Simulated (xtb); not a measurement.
# GFN1-xTB run of C4H7O− (SMILES C/C=C/C[O-])

What is the energy change on altering one bond length of C4H7O− at GFN1-xTB? 

Program for the calculation: xtb 6.7.1.

3 further runs of the same task are left out: 3 set aside as unsound or not needed.

**1. Starting point**

The species is C4H7O− (12 atoms), meant as a singlet with charge -1. SMILES: `C/C=C/C[O-]`. The shape is that of a GFN2-xTB optimisation. This is one conformer, not always the lowest.

Bond lengths: C1–C2 1.504 Å, C2–C3 1.327 Å, C3–C4 1.521 Å, C4–O5 1.315 Å, C1–H6 1.095 Å, C1–H7 1.089 Å, C1–H8 1.094 Å, C2–H9 1.085 Å, C3–H10 1.086 Å, C4–H11 1.143 Å, C4–H12 1.153 Å. Some angles: C1–C2–C3 125.4°, C2–C3–C4 125.9°, C3–C4–O5 109.4°, C1–C2–H9 114.8°, C3–C2–H9 119.8°, C2–C1–H6 111.1°, C2–C1–H7 110.5°, C2–C1–H8 111.0°, C2–C3–H10 119.3°, C4–C3–H10 113.7°.

**2. Energy and forces at GFN1-xTB**

Input file struc.xyz:

```xyz
12
C4H7O
C     -0.980000     1.122630     1.275950
C     -0.303560    -0.039770     0.602800
C      0.469710     0.038970    -0.473030
C      0.945250    -1.134370    -1.316330
O      0.311350    -1.130230    -2.467990
H     -0.679460     1.198760     2.325820
H     -0.723800     2.055730     0.775560
H     -2.067770     1.009900     1.253710
H     -0.495570    -1.005070     1.059400
H      0.633290     1.005780    -0.939760
H      0.798910    -2.080580    -0.691770
H      2.091630    -1.041750    -1.404370
```

Started as:

```sh
xtb struc.xyz --gfn 1 -c -1 -u 0 --grad > run.log
```

Standard output:

```text
* xtb version 6.7.1
[...]
          :  # basis functions                  34          :
[...]
          :  # electrons                        30          :
[...]
          :  Hamiltonian                  GFN1-xTB          :
[...]
          :  net charge                         -1          :
          :  unpaired electrons                  0          :
[...]
   *** convergence criteria satisfied after 10 iterations ***
[...]
         ::                     SUMMARY                     ::
         :::::::::::::::::::::::::::::::::::::::::::::::::::::
         :: total energy             -17.084248501686 Eh    ::
         :: gradient norm              0.029968407471 Eh/a0 ::
         :: HOMO-LUMO gap              2.456765047574 eV    ::
         ::.................................................::
         :: SCC energy               -17.278347725162 Eh    ::
         :: -> electrostatic           0.216364033686 Eh    ::
         :: repulsion energy           0.197519414480 Eh    ::
         :: dispersion energy         -0.003420191004 Eh    ::
         :: halogen bond corr.         0.000000000000 Eh    ::
         :: add. restraining           0.000000000000 Eh    ::
         :: total charge              -1.000000000000 e     ::
         :::::::::::::::::::::::::::::::::::::::::::::::::::::
[...]
        15        2.0000           -0.1347328              -3.6663 (HOMO)
        16                         -0.0444483              -1.2095 (LUMO)
[...]
     #   Z sym  total        # sym  WBO       # sym  WBO       # sym  WBO
 ---------------------------------------------------------------------------
     1   6 C    3.992 --     2 C    1.013     7 H    0.987     6 H    0.982
                             8 H    0.980
     2   6 C    3.970 --     3 C    1.895     1 C    1.013     9 H    0.972
     3   6 C    3.957 --     2 C    1.895    10 H    0.970     4 C    0.939
     4   6 C    3.976 --     5 O    1.142     3 C    0.939    11 H    0.936
                            12 H    0.926
     5   8 O    1.451 --     4 C    1.142
     6   1 H    1.015 --     1 C    0.982
     7   1 H    1.013 --     1 C    0.987
     8   1 H    1.014 --     1 C    0.980
     9   1 H    1.010 --     2 C    0.972
    10   1 H    1.020 --     3 C    0.970
    11   1 H    1.026 --     4 C    0.936
[...]
          | TOTAL ENERGY              -17.084248501686 Eh   |
          | GRADIENT NORM               0.029968407471 Eh/α |
          | HOMO-LUMO GAP               2.456765047574 eV   |
           -------------------------------------------------
[...]
```

Standard error:

```text
normal termination of xtb
```

Wall time 0.03 s (1 thread of Intel Xeon Platinum 8488C (Sapphire Rapids), shared host).

**3. The distorted shape, same level**

Input file mol.xyz:

```xyz
12
start
C     -2.35570     1.01148     1.38160
C     -1.67926    -0.15092     0.70845
C     -0.90599    -0.07218    -0.36738
C     -0.43045    -1.24552    -1.21068
O     -1.06435    -1.24138    -2.36234
H     -2.05516     1.08761     2.43147
H     -2.09950     1.94458     0.88121
H     -3.44347     0.89875     1.35936
H     -1.87127    -1.11622     1.16505
H     -0.74241     0.89463    -0.83411
H     -0.57679    -2.19173    -0.58612
H      2.09163    -1.04175    -1.40437
```

Started as:

```sh
xtb mol.xyz -c -1 --gfn 1 --grad > mol.out 2> xtb.err
```

Standard output:

```text
* xtb version 6.7.1
[...]
          :  # basis functions                  34          :
[...]
          :  # electrons                        30          :
[...]
          :  Hamiltonian                  GFN1-xTB          :
[...]
          :  net charge                         -1          :
          :  unpaired electrons                  0          :
[...]
   *** convergence criteria satisfied after 14 iterations ***
[...]
         ::                     SUMMARY                     ::
         :::::::::::::::::::::::::::::::::::::::::::::::::::::
         :: total energy             -16.974165652902 Eh    ::
         :: gradient norm              0.087566330921 Eh/a0 ::
         :: HOMO-LUMO gap              1.136101763080 eV    ::
         ::.................................................::
         :: SCC energy               -17.158024649296 Eh    ::
         :: -> electrostatic           0.174285279055 Eh    ::
         :: repulsion energy           0.187441831803 Eh    ::
         :: dispersion energy         -0.003582835409 Eh    ::
         :: halogen bond corr.         0.000000000000 Eh    ::
         :: add. restraining           0.000000000000 Eh    ::
         :: total charge              -1.000000000000 e     ::
         :::::::::::::::::::::::::::::::::::::::::::::::::::::
[...]
        15        2.0000           -0.1511344              -4.1126 (HOMO)
        16                         -0.1093834              -2.9765 (LUMO)
[...]
     #   Z sym  total        # sym  WBO       # sym  WBO       # sym  WBO
 ---------------------------------------------------------------------------
     1   6 C    3.992 --     2 C    1.017     7 H    0.987     6 H    0.980
                             8 H    0.979
     2   6 C    3.978 --     3 C    1.873     1 C    1.017     9 H    0.972
     3   6 C    3.979 --     2 C    1.873     4 C    1.009    10 H    0.971
     4   6 C    3.925 --     5 O    1.439     3 C    1.009    11 H    0.958
                            12 H    0.484
     5   8 O    1.818 --     4 C    1.439    12 H    0.236
     6   1 H    1.011 --     1 C    0.980
     7   1 H    1.010 --     1 C    0.987
     8   1 H    1.012 --     1 C    0.979
     9   1 H    1.007 --     2 C    0.972
    10   1 H    1.020 --     3 C    0.971
    11   1 H    1.042 --     4 C    0.958
[...]
          | TOTAL ENERGY              -16.974165652902 Eh   |
          | GRADIENT NORM               0.087566330921 Eh/α |
          | HOMO-LUMO GAP               1.136101763080 eV   |
           -------------------------------------------------
[...]
```

Standard error:

```text
normal termination of xtb
```

Wall time 0.034 s (1 thread of Intel Xeon Platinum 8488C (Sapphire Rapids), shared host).

**4. Results**

At GFN1-xTB:

| quantity | value |
| --- | --- |
| first shape: total energy | -17.08425 Eh |
| first shape: HOMO energy | -3.67 eV |
| first shape: LUMO energy | -1.21 eV |
| first shape: HOMO–LUMO gap | 2.46 eV |
| first shape: dispersion energy | -8.98 kJ/mol |
| first shape: largest force on an atom | 1.032 eV/Å |
| distorted shape: total energy | -16.97417 Eh |
| distorted shape: HOMO energy | -4.11 eV |
| distorted shape: LUMO energy | -2.98 eV |
| distorted shape: HOMO–LUMO gap | 1.14 eV |
| distorted shape: dispersion energy | -9.41 kJ/mol |
| distorted shape: largest force on an atom | 2.914 eV/Å |
| energy change with the C4–H12 bond stretched from 1.153 to 2.538 Å | 2.996 eV |

**Reading.** With the C4–H12 bond stretched from 1.153 to 2.538 Å the energy rises by 3.00 eV (69 kcal/mol). The first shape isn't relaxed at this level, so the change isn't measured from a minimum. The largest force (first shape) is 1.03 eV/Å: the shape isn't a stationary point for this species at this level. Mulliken charges (distorted shape) run from -0.65 on O5 to +0.27 on C4.
